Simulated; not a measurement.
Born–Oppenheimer molecular dynamics of BH4NO (7 atoms, charge 0, multiplicity 1). It starts from a relaxed structure.

The calculation used an electronic-structure code, RKS BHLYP-D4/def2-mTZVP.

* ensemble: NVT, Nosé–Hoover chain
* time step: 0.5 fs
* steps asked: 166
* set temperature: 200 K
* thermostat: time constant 20 fs, chain length 3
* seed: 736497

First frame:

```xyz
7
Properties=species:S:1:pos:R:3
B 0.058 0.069 -0.004
O -0.012 -0.514 1.229
H -0.863 -0.424 1.645
N 1.255 0.004 -0.713
H 2.071 -0.452 -0.356
H 1.375 0.409 -1.617
H -0.880 0.626 -0.476
```

**Question.** What does the run give?

**Answer.** The run went to its last step.

```yaml
steps_done: 166
time_covered: 83 fs
mean_temperature_over_the_second_half: 209 K
spread_of_the_potential_energy_over_the_second_half: 5.3 meV per atom
mean_potential_energy_of_the_second_half_above_the_start: 19.3 meV per atom
```

The conserved energy stayed within 0.25 meV per atom of its start (net change 0.21 meV per atom), so the integration is sound. A run of 0.083 ps of so small a system gives no equilibrium averages.

**Question.** What happens to the structure?

**Answer.** The same pairs are bonded in the first frame and the last. Pairs count as bonded within 1.25 times the sum of covalent radii (0.12 Å more for H–H). This is one draw of velocities; another would differ in detail.

**Question.** How do temperature and energy run in time?

**Answer.** 
```
time (fs)  T (K)  potential energy less start (eV)  conserved less start (meV/atom)
      0.0    200                             0.000                             0.00
      6.5     42                             0.104                             0.13
     13.0    115                             0.068                             0.05
     19.5    153                             0.068                             0.10
     26.0     95                             0.124                             0.10
     32.5    185                             0.098                             0.13
     39.0    206                             0.102                             0.11
     45.5    211                             0.108                             0.13
     52.0    146                             0.161                             0.18
     58.5    204                             0.131                             0.10
     65.0    248                             0.113                             0.15
     71.5    164                             0.179                             0.15
     78.0    296                             0.103                             0.16
```

The run took 5.2 min on 1 thread of Arm Neoverse V1 (shared host), peak memory 0.12 GiB.
